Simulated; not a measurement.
A run for the program: U-B3LYP/cc-pVTZ on B2, 2S+1 = 3, a point of a bond scan (R = 3.606 Å).

Input:
```yaml
crystal:
  periodic: [false, false, false]
  atoms:
    - {symbol: B, position_ang: [-0.00000000, -0.00000000, -0.78400271]}
    - {symbol: B, position_ang: [0.00000000, 0.00000000, 2.82240976]}
basis:
  gaussian:
    orbitals: cc-pVTZ
hamiltonian:
  xc: {name: B3LYP}
magnetization: {spin_polarized: true, initial_magnetization: 2}
```

Output:

```
WARN dft: RAYON_NUM_THREADS=1 ignored (pool sized by the plan → 1); use --threads N
Functional definition: B3LYP
integrals: 0.01 GiB planned
424 factors; their error is unknown
mean field: 0.12 GiB planned
mean field evaluation 1: about -1342.0315 eV, gradient 3.0e0 eV
mean field evaluation 2: about -1342.1104 eV, gradient 1.1e0 eV
mean field evaluation 4: about -1342.1213 eV, gradient 6.1e-2 eV
mean field evaluation 8: about -1342.1185 eV, gradient 6.3e-2 eV
mean field evaluation 16: about -1342.1949 eV, gradient 5.4e-1 eV
mean field evaluation 32: about -1342.3948 eV, gradient 3.4e-2 eV
mean field evaluation 64: about -1342.1595 eV, gradient 2.7e0 eV
mean field evaluation 96: about -1342.1186 eV, gradient 2.8e-6 eV
mean field evaluation 128: about -1342.2882 eV, gradient 3.3e-4 eV
mean field evaluation 160: about -1342.1153 eV, gradient 3.6e-1 eV
mean field evaluation 192: about -1342.3932 eV, gradient 9.3e-2 eV
mean field evaluation 224: about -1342.3921 eV, gradient 1.4e-1 eV
mean field -1342.39497080 eV, -49.3321052690 hartree, gradient 9.7e-6 eV, S^2 2.006569; 18 other end points of the search recorded, 0 dependent functions left out
reference -1342.39517192 eV, -49.3321126598 hartree; 6, 4 occupied and 54, 56 virtual orbitals, 424 factors
Total energy: -1342.39517192 eV, -49.3321126598 hartree
```

Self-consistency was reached.

Cost: about 12 core-seconds (a rough figure).
